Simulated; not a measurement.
Input and output for `NC=C=O`.

```yaml
crystal:
  periodic: [false, false, false]
  atoms:
    - {symbol: N, position_ang: [-0.642393, 1.068668, -0.296286]}
    - {symbol: C, position_ang: [0.527498, 0.151879, 0.139939]}
    - {symbol: C, position_ang: [0.372981, -1.150214, 0.168846]}
    - {symbol: O, position_ang: [0.522671, -2.261859, 0.111007]}
    - {symbol: H, position_ang: [-0.803848, 0.747477, -1.232095]}
    - {symbol: H, position_ang: [-1.415339, 0.729292, 0.231193]}
    - {symbol: H, position_ang: [1.266791, 0.702945, 0.678266]}
basis:
  gaussian: {orbitals: aug-cc-pVTZ}
total_charge: -1
magnetization: {spin_polarized: true, initial_magnetization: 1}
hamiltonian: {xc: {name: BHLYP}, dispersion: d4}
scf: {lower_state_search: full}
```

```sh
$ dft run in.yaml --threads 2 --pin off --events-out ev --progress --plain --max-ram 4352MiB
```

It prints (some lines left out):

```
Functional definition: BHLYP
1109 factors; their error is unknown
mean field evaluation 1: about -5653.6300 eV, gradient 2.4e1 eV
mean field evaluation 2: about -5653.1958 eV, gradient 2.7e1 eV
mean field evaluation 4: about -5656.4078 eV, gradient 2.1e0 eV
mean field evaluation 8: about -5656.4664 eV, gradient 2.6e-1 eV
mean field evaluation 16: about -5656.4668 eV, gradient 4.4e-3 eV
mean field evaluation 160: about -5656.4668 eV, gradient 1.8e-5 eV
mean field -5656.46683883 eV, -207.8713222361 hartree, gradient 2.0e-5 eV, S^2 0.752160; 16 other end points of the search recorded, 0 dependent functions left out
reference -5656.46697244 eV, -207.8713271462 hartree; 16, 15 occupied and 237, 238 virtual orbitals, 1109 factors
Total energy: -5656.59194778 eV, -207.8759199052 hartree
```

Run time 61 s (2 threads of an Arm Neoverse V2 on a shared host); peak host memory 0.96 GiB.
